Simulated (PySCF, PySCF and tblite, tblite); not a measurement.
# C₆H₁₀: conformers and averaged spectra

Aim: find the conformers of C₆H₁₀ (`C#CCCCC`), weigh them, and average their properties.

Computed with tblite 0.8.0 (tight binding) and PySCF 2.14.0 (DFT, with response routines of our own); each step states its level. Atoms count from 0 throughout.

## (1) The molecule as given

16 atoms, charge 0, multiplicity 1; geometry from: MMFF94s geometry.

Bonds of the start (Å): C0–C1 1.19, C0–H6 1.07, C1–C2 1.47, C2–C3 1.51, C2–H7 1.09, C2–H8 1.10, C3–C4 1.53, C3–H10 1.09, C3–H9 1.11, C4–C5 1.51, C4–H11 1.10, C4–H12 1.10, C5–H13 1.09, C5–H14 1.10, C5–H15 1.09.

## (2) GFN2-xTB relaxation, conformer 1

What the job is given:

```
{"job": {"xc": "GFN2-xTB", "basis": "xTB", "kind": "relax"}, "charge": 0, "multiplicity": 1}
C     -3.114800     0.320100     0.368900
C     -2.193400     0.161000    -0.375100
C     -1.037900    -0.050700    -1.266800
C      0.219000    -0.458600    -0.530800
C      0.804600     0.658800     0.341000
C      2.088900     0.225400     1.013000
H     -3.952000     0.473900     1.018700
H     -1.298300    -0.826400    -1.988000
H     -0.853500     0.861900    -1.846500
H      0.008700    -1.341300     0.112700
H      0.966600    -0.778100    -1.262400
H      1.006200     1.532900    -0.292100
H      0.081800     0.971900     1.110200
H      1.923200    -0.630900     1.672200
H      2.493500     1.052900     1.622900
H      2.849800    -0.055200     0.290900
```

On the command line:

```sh
> OMP_NUM_THREADS=1 python ens_run.py task.json out
```

The driver reads the study from task.json and runs its stages one after another.

The log of the run:

```text
step      E/eV     max force
  0    -486.36399    0.986
  1    -486.37014    2.687
  2    -486.39689    0.578
  3    -486.40389    0.210
  4    -486.40650    0.161
  5    -486.41053    0.158
  6    -486.41128    0.068
  7    -486.41189    0.063
  8    -486.41216    0.057
  9    -486.41244    0.039
 10    -486.41244    0.039
 11    -486.41252    0.081
 12    -486.41269    0.046
 13    -486.41279    0.033
 14    -486.41299    0.035
 15    -486.41309    0.033
 16    -486.41322    0.037
 17    -486.41334    0.039
 18    -486.41347    0.037
 19    -486.41360    0.032
 20    -486.41373    0.033
 21    -486.41385    0.030
 22    -486.41395    0.030
 23    -486.41405    0.028
 24    -486.41421    0.038
 25    -486.41447    0.052
 26    -486.41478    0.051
 27    -486.41503    0.045
 28    -486.41521    0.047
 29    -486.41535    0.042
 30    -486.41552    0.038
 31    -486.41568    0.039
 32    -486.41581    0.029
 33    -486.41592    0.029
 34    -486.41604    0.032
 35    -486.41617    0.033
 36    -486.41626    0.025
 37    -486.41631    0.017
 38    -486.41635    0.014
 39    -486.41639    0.016
 40    -486.41643    0.016
 41    -486.41648    0.018
 42    -486.41654    0.021
 43    -486.41663    0.027
 44    -486.41673    0.028
 45    -486.41683    0.025
 46    -486.41691    0.021
 47    -486.41699    0.022
 48    -486.41709    0.029
 49    -486.41717    0.024
 50    -486.41722    0.013
 51    -486.41724    0.012
 52    -486.41726    0.011
 53    -486.41729    0.011
 54    -486.41731    0.010
 55    -486.41732    0.007
 56    -486.41732    0.005
 57    -486.41732    0.004
 58    -486.41733    0.005
 59    -486.41733    0.005
 60    -486.41733    0.004
 61    -486.41734    0.005
 62    -486.41734    0.005
 63    -486.41735    0.005
 64    -486.41735    0.005
 65    -486.41735    0.004
```

Relaxing gained 0.053 eV and moved the atoms by 0.08 Å on average (rms).

GFN2-xTB relaxation, conformer 2:

What the job is given:

```
{"job": {"xc": "GFN2-xTB", "basis": "xTB", "kind": "relax"}, "charge": 0, "multiplicity": 1}
C     -3.472800     0.705200     0.945300
C     -2.491900     0.091900     0.675900
C     -1.262300    -0.679800     0.370000
C     -0.056300     0.251200     0.249700
C      1.210100    -0.546700    -0.065900
C      2.418000     0.366200    -0.184600
H     -4.363100     1.262100     1.173700
H     -1.093200    -1.425300     1.148000
H     -1.410900    -1.217700    -0.576300
H     -0.235200     1.000000    -0.512200
H      0.082000     0.784100     1.200600
H      1.391900    -1.300100     0.704400
H      1.073900    -1.079800    -1.010200
H      2.606800     0.893900     0.757500
H      2.280900     1.120200    -0.970200
H      3.314500    -0.216600    -0.407300
```

The log of the run:

```text
step      E/eV     max force
  0    -486.36362    2.022
  1    -486.29560    5.005
  2    -486.40275    0.344
  3    -486.40720    0.221
  4    -486.41123    0.224
  5    -486.41256    0.120
  6    -486.41352    0.067
  7    -486.41381    0.044
  8    -486.41396    0.025
  9    -486.41396    0.025
 10    -486.41399    0.034
 11    -486.41400    0.088
 12    -486.41405    0.016
 13    -486.41407    0.019
 14    -486.41409    0.012
 15    -486.41410    0.010
 16    -486.41411    0.010
 17    -486.41412    0.013
 18    -486.41412    0.008
 19    -486.41413    0.007
 20    -486.41414    0.011
 21    -486.41415    0.017
 22    -486.41416    0.016
 23    -486.41418    0.008
 24    -486.41418    0.006
 25    -486.41419    0.008
 26    -486.41419    0.009
 27    -486.41420    0.005
 28    -486.41420    0.006
 29    -486.41421    0.007
 30    -486.41421    0.008
 31    -486.41422    0.006
 32    -486.41422    0.005
 33    -486.41423    0.008
 34    -486.41424    0.010
 35    -486.41424    0.008
 36    -486.41425    0.007
 37    -486.41425    0.007
 38    -486.41426    0.009
 39    -486.41426    0.006
 40    -486.41426    0.003
```

Relaxing gained 0.051 eV and moved the atoms by 0.02 Å on average (rms).

## (3) GFN2-xTB relaxation, conformer 3

What the job is given:

```
{"job": {"xc": "GFN2-xTB", "basis": "xTB", "kind": "relax"}, "charge": 0, "multiplicity": 1}
C      3.471200    -0.307400    -0.485900
C      2.354300    -0.298300    -0.020900
C      1.017800    -0.307300     0.575700
C      0.066600     0.610600    -0.230400
C     -1.323600     0.731100     0.412500
C     -2.115000    -0.568900     0.407500
H      4.442400    -0.302800    -0.909400
H      0.633200    -1.325600     0.589500
H      1.066500     0.032300     1.614500
H      0.501600     1.606100    -0.288700
H     -0.028900     0.232700    -1.253200
H     -1.239600     1.107800     1.432100
H     -1.895200     1.482200    -0.151200
H     -1.642500    -1.316100     1.058300
H     -2.188800    -0.977300    -0.596800
H     -3.127700    -0.390000     0.792400
```

The log of the run:

```text
step      E/eV     max force
  0    -486.35607    1.103
  1    -486.35082    2.579
  2    -486.37742    0.313
  3    -486.38177    0.273
  4    -486.38587    0.110
  5    -486.38813    0.093
  6    -486.38887    0.079
  7    -486.38941    0.052
  8    -486.38963    0.036
  9    -486.38963    0.036
 10    -486.38971    0.035
 11    -486.38981    0.135
 12    -486.38998    0.079
 13    -486.39010    0.071
 14    -486.39033    0.034
 15    -486.39042    0.034
 16    -486.39064    0.048
 17    -486.39080    0.044
 18    -486.39091    0.022
 19    -486.39097    0.016
 20    -486.39101    0.020
 21    -486.39105    0.020
 22    -486.39107    0.012
 23    -486.39109    0.009
 24    -486.39110    0.009
 25    -486.39111    0.008
 26    -486.39112    0.006
 27    -486.39112    0.005
 28    -486.39112    0.005
 29    -486.39113    0.005
 30    -486.39113    0.005
 31    -486.39114    0.004
 32    -486.39114    0.005
 33    -486.39114    0.006
 34    -486.39115    0.005
 35    -486.39115    0.004
```

Relaxing gained 0.035 eV and moved the atoms by 0.02 Å on average (rms).

**GFN2-xTB relaxation, conformer 4**

What the job is given:

```
{"job": {"xc": "GFN2-xTB", "basis": "xTB", "kind": "relax"}, "charge": 0, "multiplicity": 1}
C      2.763400     1.101700     0.284600
C      1.923000     0.258400     0.461600
C      0.927200    -0.792700     0.707900
C     -0.002500    -0.982500    -0.510200
C     -0.885700     0.209700    -0.850300
C     -1.866400     0.595800     0.239900
H      3.489000     1.862900     0.116500
H      1.437500    -1.731400     0.915400
H      0.339200    -0.558000     1.602000
H      0.599600    -1.246600    -1.376500
H     -0.649800    -1.857800    -0.308800
H     -0.269400     1.075000    -1.113800
H     -1.463200    -0.038100    -1.748300
H     -2.469700    -0.260500     0.539500
H     -2.536000     1.394300    -0.109300
H     -1.343800     0.978700     1.138200
```

The log of the run:

```text
step      E/eV     max force
  0    -486.34253    0.767
  1    -486.36700    0.430
  2    -486.36996    1.074
  3    -486.37777    0.241
  4    -486.38146    0.267
  5    -486.38424    0.092
  6    -486.38487    0.074
  7    -486.38545    0.075
  8    -486.38583    0.066
  9    -486.38629    0.066
 10    -486.38674    0.075
 11    -486.38731    0.068
 12    -486.38794    0.073
 13    -486.38848    0.060
 14    -486.38887    0.054
 15    -486.38919    0.061
 16    -486.38955    0.067
 17    -486.38993    0.072
 18    -486.39024    0.046
 19    -486.39048    0.038
 20    -486.39048    0.038
 21    -486.39059    0.031
 22    -486.39063    0.211
 23    -486.39089    0.045
 24    -486.39096    0.027
 25    -486.39115    0.022
 26    -486.39131    0.037
 27    -486.39142    0.032
 28    -486.39154    0.033
 29    -486.39168    0.028
 30    -486.39183    0.029
 31    -486.39194    0.024
 32    -486.39203    0.025
 33    -486.39212    0.024
 34    -486.39224    0.032
 35    -486.39239    0.034
 36    -486.39252    0.028
 37    -486.39265    0.033
 38    -486.39279    0.034
 39    -486.39298    0.035
 40    -486.39317    0.035
 41    -486.39331    0.030
 42    -486.39340    0.026
 43    -486.39347    0.023
 44    -486.39356    0.028
 45    -486.39364    0.022
 46    -486.39370    0.016
 47    -486.39373    0.017
 48    -486.39377    0.020
 49    -486.39380    0.015
 50    -486.39382    0.010
 51    -486.39384    0.011
 52    -486.39385    0.011
 53    -486.39387    0.013
 54    -486.39389    0.013
 55    -486.39392    0.013
 56    -486.39395    0.014
 57    -486.39399    0.018
 58    -486.39403    0.022
 59    -486.39409    0.023
 60    -486.39415    0.019
 61    -486.39421    0.017
 62    -486.39425    0.018
 63    -486.39429    0.012
 64    -486.39430    0.008
 65    -486.39431    0.006
 66    -486.39432    0.005
 67    -486.39432    0.006
 68    -486.39433    0.007
 69    -486.39434    0.007
 70    -486.39435    0.007
 71    -486.39435    0.006
 72    -486.39436    0.005
 73    -486.39436    0.005
 74    -486.39437    0.004
 75    -486.39437    0.004
```

Relaxing gained 0.052 eV and moved the atoms by 0.08 Å on average (rms).

## (4) GFN2-xTB relaxation, conformer 5

What the job is given:

```
{"job": {"xc": "GFN2-xTB", "basis": "xTB", "kind": "relax"}, "charge": 0, "multiplicity": 1}
C      2.392300     0.881300    -1.040500
C      1.727100    -0.021800    -0.615000
C      0.953900    -1.152800    -0.071200
C     -0.009300    -0.718600     1.036900
C     -1.360200    -0.181500     0.575900
C     -1.284600     1.148900    -0.166000
H      2.961900     1.695700    -1.428600
H      0.399100    -1.639600    -0.877200
H      1.649200    -1.895100     0.329700
H     -0.226200    -1.616500     1.657200
H      0.469300    -0.003400     1.712900
H     -1.857600    -0.921700    -0.071100
H     -2.007200    -0.047800     1.457700
H     -2.283000     1.540700    -0.339500
H     -0.804300     1.049200    -1.138400
H     -0.728000     1.891900     0.433000
```

The log of the run:

```text
step      E/eV     max force
  0    -486.31767    0.971
  1    -486.33995    1.225
  2    -486.33645    1.581
  3    -486.35301    0.194
  4    -486.35622    0.196
  5    -486.36085    0.182
  6    -486.36176    0.094
  7    -486.36280    0.087
  8    -486.36338    0.103
  9    -486.36401    0.069
 10    -486.36456    0.080
 11    -486.36532    0.090
 12    -486.36623    0.104
 13    -486.36714    0.101
 14    -486.36783    0.075
 15    -486.36839    0.059
 16    -486.36896    0.072
 17    -486.36955    0.067
 18    -486.37005    0.056
 19    -486.37044    0.042
 20    -486.37076    0.052
 21    -486.37103    0.047
 22    -486.37125    0.031
 23    -486.37125    0.031
 24    -486.37133    0.049
 25    -486.37146    0.090
 26    -486.37159    0.028
 27    -486.37168    0.042
 28    -486.37185    0.062
 29    -486.37201    0.050
 30    -486.37219    0.037
 31    -486.37233    0.034
 32    -486.37246    0.041
 33    -486.37258    0.037
 34    -486.37271    0.038
 35    -486.37281    0.025
 36    -486.37288    0.023
 37    -486.37293    0.020
 38    -486.37299    0.020
 39    -486.37305    0.024
 40    -486.37313    0.025
 41    -486.37323    0.022
 42    -486.37333    0.026
 43    -486.37342    0.026
 44    -486.37351    0.025
 45    -486.37357    0.022
 46    -486.37363    0.018
 47    -486.37367    0.017
 48    -486.37369    0.009
 49    -486.37371    0.006
 50    -486.37371    0.007
 51    -486.37373    0.011
 52    -486.37374    0.010
 53    -486.37375    0.008
 54    -486.37377    0.009
 55    -486.37378    0.011
 56    -486.37379    0.011
 57    -486.37381    0.008
 58    -486.37382    0.008
 59    -486.37382    0.007
 60    -486.37383    0.006
 61    -486.37383    0.005
 62    -486.37384    0.006
 63    -486.37385    0.009
 64    -486.37385    0.008
 65    -486.37386    0.007
 66    -486.37387    0.007
 67    -486.37388    0.007
 68    -486.37390    0.009
 69    -486.37391    0.011
 70    -486.37394    0.014
 71    -486.37396    0.012
 72    -486.37397    0.008
 73    -486.37398    0.009
 74    -486.37400    0.010
 75    -486.37401    0.008
 76    -486.37402    0.007
 77    -486.37403    0.007
 78    -486.37404    0.009
 79    -486.37405    0.012
 80    -486.37407    0.012
 81    -486.37409    0.012
 82    -486.37411    0.010
 83    -486.37413    0.014
 84    -486.37416    0.013
 85    -486.37417    0.008
 86    -486.37418    0.004
 87    -486.37418    0.003
```

The energy fell by 0.057 eV, and the atoms moved 0.08 Å (root mean square).

## (5) DFT optimisation, start 1: PBE0-D3(BJ)/def2-SVP

What the job is given:

```
{"job": {"kind": "geom", "xc": "PBE0", "basis": "def2-SVP", "d3": "d3bj", "grid": 1, "maxiter": 40}, "charge": 0, "multiplicity": 1}
C     -3.014910     0.354323     0.419725
C     -2.130060     0.169724    -0.364226
C     -1.044809    -0.069050    -1.293875
C      0.243357    -0.472583    -0.567622
C      0.776694     0.650551     0.317768
C      2.044932     0.234899     1.052332
H     -3.796824     0.520866     1.098586
H     -1.344329    -0.863898    -1.983688
H     -0.871115     0.840660    -1.876813
H      0.047901    -1.355268     0.045918
H      0.998862    -0.740167    -1.310662
H      0.986056     1.528684    -0.298622
H      0.007182     0.929016     1.041176
H      1.851515    -0.623039     1.692825
H      2.412736     1.049416     1.671821
H      2.825212    -0.036699     0.343946
```

The log of the run:

```text
step      E/eV     max force
  0     -6371.24947   1.2698
  1     -6371.31314   0.1824
  2     -6371.31417   0.0351
  3     -6371.31428   0.0282
  4     -6371.31431   0.0044
```

It took 29 s on 1 thread of Arm Neoverse V2, shared host; peak memory 0.51 GiB.

Relaxing gained 0.065 eV and moved the atoms by 0.05 Å on average (rms).

## (6) DFT optimisation, start 2: PBE0-D3(BJ)/def2-SVP

What the job is given:

```
{"job": {"kind": "geom", "xc": "PBE0", "basis": "def2-SVP", "d3": "d3bj", "grid": 1, "maxiter": 40}, "charge": 0, "multiplicity": 1}
C     -3.453524     0.710842     0.938441
C     -2.477474     0.068915     0.680068
C     -1.277595    -0.679822     0.368583
C     -0.058561     0.241942     0.259104
C      1.209644    -0.541031    -0.070227
C      2.424369     0.372302    -0.179415
H     -4.315946     1.263021     1.164692
H     -1.109622    -1.423398     1.153791
H     -1.426034    -1.211695    -0.576309
H     -0.241026     0.988066    -0.517941
H      0.074550     0.774634     1.203738
H      1.386773    -1.287514     0.708361
H      1.071269    -1.073995    -1.014487
H      2.592276     0.898122     0.758155
H      2.276569     1.111941    -0.963501
H      3.316735    -0.203385    -0.414447
```

The log of the run:

```text
step      E/eV     max force
  0     -6371.24495   1.2485
  1     -6371.30669   0.1838
  2     -6371.30782   0.0141
```

Run time: 18 s. Hardware: 1 thread of Arm Neoverse V2, shared host; peak memory 0.5 GiB.

Relaxing gained 0.063 eV and moved the atoms by 0.04 Å on average (rms).

## (7) DFT optimisation, start 3: PBE0-D3(BJ)/def2-SVP

What the job is given:

```
{"job": {"kind": "geom", "xc": "PBE0", "basis": "def2-SVP", "d3": "d3bj", "grid": 1, "maxiter": 40}, "charge": 0, "multiplicity": 1}
C      3.431538    -0.296287    -0.482868
C      2.338119    -0.306430     0.002854
C      1.006513    -0.302241     0.572624
C      0.066947     0.606441    -0.227814
C     -1.315940     0.736883     0.409737
C     -2.102735    -0.569066     0.410105
H      4.393365    -0.293980    -0.900984
H      0.627789    -1.327468     0.578298
H      1.065598     0.048553     1.607715
H      0.519951     1.598287    -0.301518
H     -0.033929     0.213556    -1.242240
H     -1.209446     1.097452     1.435967
H     -1.881010     1.489277    -0.145813
H     -1.630652    -1.313483     1.046506
H     -2.172641    -0.971278    -0.598550
H     -3.111067    -0.401271     0.781982
```

The log of the run:

```text
step      E/eV     max force
  0     -6371.22116   1.2550
  1     -6371.28389   0.1654
  2     -6371.28496   0.0306
  3     -6371.28501   0.0255
  4     -6371.28505   0.0068
```

Run time: 28 s. Hardware: 1 thread of Arm Neoverse V2, shared host; peak memory 0.5 GiB.

The energy fell by 0.064 eV, and the atoms moved 0.04 Å (root mean square).

## (8) DFT optimisation, start 4: PBE0-D3(BJ)/def2-SVP

What the job is given:

```
{"job": {"kind": "geom", "xc": "PBE0", "basis": "def2-SVP", "d3": "d3bj", "grid": 1, "maxiter": 40}, "charge": 0, "multiplicity": 1}
C      2.668848     1.123718     0.229340
C      1.884177     0.248854     0.454521
C      0.924960    -0.807160     0.705813
C     -0.017030    -1.016454    -0.486382
C     -0.835978     0.226255    -0.835450
C     -1.851187     0.597305     0.239643
H      3.361136     1.888825     0.040869
H      1.470063    -1.735324     0.904209
H      0.349648    -0.558100     1.601143
H      0.579253    -1.300616    -1.356939
H     -0.693003    -1.844081    -0.257002
H     -0.156267     1.065269    -0.998615
H     -1.365495     0.038636    -1.772795
H     -2.500283    -0.247758     0.461941
H     -2.471326     1.424364    -0.098367
H     -1.355115     0.905212     1.156662
```

The log of the run:

```text
step      E/eV     max force
  0     -6371.24182   1.2786
  1     -6371.30477   0.2104
  2     -6371.30568   0.0658
  3     -6371.30668   0.0540
  4     -6371.30686   0.0407
  5     -6371.30699   0.0334
  6     -6371.30699   0.0293
  7     -6371.30694   0.0336
  8     -6371.30701   0.0093
```

It took 52 s on 1 thread of Arm Neoverse V2, shared host; peak memory 0.56 GiB.

Gain 0.065 eV; displacement 0.12 Å root mean square.

## (9) DFT optimisation, start 5: PBE0-D3(BJ)/def2-SVP

What the job is given:

```
{"job": {"kind": "geom", "xc": "PBE0", "basis": "def2-SVP", "d3": "d3bj", "grid": 1, "maxiter": 40}, "charge": 0, "multiplicity": 1}
C      2.286450     0.889179    -1.065184
C      1.659179    -0.028465    -0.621748
C      0.936115    -1.151346    -0.060427
C     -0.025847    -0.744132     1.065253
C     -1.355848    -0.180278     0.565294
C     -1.217314     1.156742    -0.151678
H      2.820136     1.699607    -1.463166
H      0.380979    -1.655633    -0.857169
H      1.673660    -1.857612     0.334220
H     -0.234909    -1.629662     1.671241
H      0.463520    -0.008874     1.707905
H     -1.823932    -0.904851    -0.106485
H     -2.019476    -0.054823     1.425107
H     -2.197841     1.540408    -0.425839
H     -0.621923     1.053605    -1.054601
H     -0.730547     1.885078     0.493185
```

The log of the run:

```text
step      E/eV     max force
  0     -6371.18164   1.2186
  1     -6371.25161   0.1834
  2     -6371.25344   0.0701
  3     -6371.25361   0.0233
```

Wall time 23 s (1 thread of Arm Neoverse V2, shared host); peak memory 0.56 GiB.

Relaxing gained 0.072 eV and moved the atoms by 0.06 Å on average (rms).

(Part 1 of 4 ends here.)
